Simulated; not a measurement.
**Calibrating SPW92/def2-TZVPP on S-containing molecules**

The atomisation enthalpy at 298 K in kJ/mol of 7 S-containing molecules: x at SPW92/def2-TZVPP, y from tabulated heats of molecules and atoms (CRC Handbook of Chemistry and Physics). Shapes, held fixed at every level: PBE0-D4/def2-TZVP. Flexible molecules stand in one conformer, not always the lowest. Computed values hold a harmonic thermal term (PBE0-D4/def2-TZVP) and the atoms' spin-orbit lowering. Programs: an electronic-structure code.

| molecule | x (kJ/mol) | y (kJ/mol) |
| --- | --- | --- |
| C2H6OS (dimethyl sulfoxide) | 3984 | 3419 |
| C2H4N2S2 (dithiooxamide) | 4496 | 3722 |
| C3H6S3 (1,3,5-trithiane) | 4959 | 4210 |
| C2H6O3S (dimethyl sulfite) | 5076 | ? |
| C4H10S (methyl propyl sulfide) | 6160 | 5407 |
| C4H10S (1-butanethiol) | 6166 | 5412 |
| C5H10S (cyclopentanethiol) | 6985 | 6089 |

**Question.** Fit y = c + s·x to the known rows and predict y for C2H6O3S.

**Answer.** 
1. Means of the 6 rows: x = 5458.33, y = 4709.8.
2. Σ(Δx)² = 6672917, Σ(Δx·Δy) = 6194933, so the slope is 6194933/6672917 = 0.92837.
3. Intercept: 4709.8 − (0.92837) × 5458.33 = -357.5. The largest residual of the fit is 94.
4. C2H6O3S: -357.5 + 0.92837 × 5076 = 4355 kJ/mol.

The tabulated heats give 4250 kJ/mol, so the prediction is off by +105 kJ/mol, about the largest residual. Uncorrected, SPW92/def2-TZVPP misses it by +826 kJ/mol, and the other rows by 748 on average. The line removes about 90 % of this miss. Left out in turn, the other rows are missed by 89 kJ/mol on average.

Timing: 14 timed runs behind this (inputs of 10 to 16 atoms) took 0.85 s to 4.7 min of wall time each (median 27 s), on 2 to 4 threads of various AMD EPYC, Arm Neoverse and Intel Xeon processors (where recorded), plus one NVIDIA H100 GPU for 4 of the runs. Launch command of the longest: `dft run in.yaml --threads 4 --pin off --events-out ev --progress --plain --max-ram 10444MiB`. Some hosts and some GPUs were shared, so the times are rough. The program was a development build.
